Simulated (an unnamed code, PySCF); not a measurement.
# Rock-salt NaF: smallest direct gap on the k points sampled by level of theory

No measured value is used here.

| level (code) | value (eV) |
|---|---|
| LDA (unnamed code) | 5.98 |
| BLYP (unnamed code) | 6.39 |
| PBE (unnamed code) | 6.32 |
| RPBE (unnamed code) | [?] |
| r²SCAN (unnamed code) | 7.14 |
| B3LYP (VWN-RPA form) (unnamed code) | [?] |
| HSE06 (unnamed code) | [?] |
| PBE0 (unnamed code) | 9.25 |
| Hartree–Fock (unnamed code) | 18.38 |
| G0W0@Hartree–Fock (PySCF) | 13.98 ± 0.09 |
| G0W0@HSE06 (unnamed code) | [?] |
| G0W0@PBE (unnamed code) | 11.05 ± 0.002 |

### Question
Complete the blanks.

### Answer

- RPBE (unnamed code), value (eV): 6.64
- B3LYP (VWN-RPA form) (unnamed code), value (eV): 8.70
- HSE06 (unnamed code), value (eV): 8.48
- G0W0@HSE06 (unnamed code), value (eV): 12.17 ± 0.006

Computed values are for a static lattice.  A ± on a computed value is a rough bar: the spread of its extrapolation, a floor set from checks against published values, or a statistical error. G0W0@HSE06: GW on a hybrid start was not checked against another program. G0W0@PBE: a quasiparticle level at a band edge is in doubt. Values are at the measured cell. Cutoffs and k meshes differ between the levels. The unnamed code's density-functional and Hartree–Fock values are scalar-relativistic unless marked +SOC, with PAW data made under PBE.
